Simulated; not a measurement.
Input file for the program: U-wB97X-V/cc-pVTZ on C2H6 (SMILES CC), a point of a bond scan (R = 3.494 Å).

Input:
```yaml
crystal:
  periodic: [false, false, false]
  atoms:
    - {symbol: C, position_ang: [-0.75865626, 0.08123672, -0.01306026]}
    - {symbol: C, position_ang: [0.75865626, -0.08123672, 0.01306026]}
    - {symbol: H, position_ang: [-2.23080340, -2.10184542, -2.30974861]}
    - {symbol: H, position_ang: [-1.04441455, 1.09685832, -0.29417772]}
    - {symbol: H, position_ang: [-1.19697452, -0.12537619, 0.96538764]}
    - {symbol: H, position_ang: [1.04441455, -1.09685832, 0.29417772]}
    - {symbol: H, position_ang: [1.21870224, 0.60097645, 0.73077537]}
    - {symbol: H, position_ang: [1.19697452, 0.12537619, -0.96538764]}
basis:
  gaussian:
    orbitals: cc-pVTZ
hamiltonian:
  xc: {name: wB97X-V}
magnetization: {spin_polarized: true, initial_magnetization: 0}
```

It printed:

```
WARN dft: RAYON_NUM_THREADS=1 ignored (pool sized by the plan → 1); use --threads N
Functional definition: wB97X-V
integrals: 0.05 GiB planned
688 factors; their error is unknown
integrals: 0.08 GiB planned
204 factors; integrals over basis functions are off by at most 4.0e-5 eV
mean field: 0.68 GiB planned
mean field evaluation 1: about -2153.3033 eV, gradient 3.5e1 eV
mean field evaluation 2: about -2147.4882 eV, gradient 4.7e1 eV
mean field evaluation 4: about -2164.9364 eV, gradient 1.5e0 eV
mean field evaluation 8: about -2164.9606 eV, gradient 3.5e-2 eV
mean field evaluation 16: about -2164.9482 eV, gradient 7.3e-5 eV
mean field evaluation 32: about -2167.2682 eV, gradient 2.1e-1 eV
mean field -2167.26823621 eV, -79.6456386536 hartree, gradient 2.1e-5 eV, S^2 0.991892; 3 other end points of the search recorded, 0 dependent functions left out
reference -2167.26823581 eV, -79.6456386390 hartree; 9, 9 occupied and 135, 135 virtual orbitals, 688 factors
Total energy: -2167.26823581 eV, -79.6456386390 hartree
```

The run converged. Its determinant has ⟨S²⟩ = 0.99, a mixture of spin states.

Cost: around 17 core-seconds (rough).
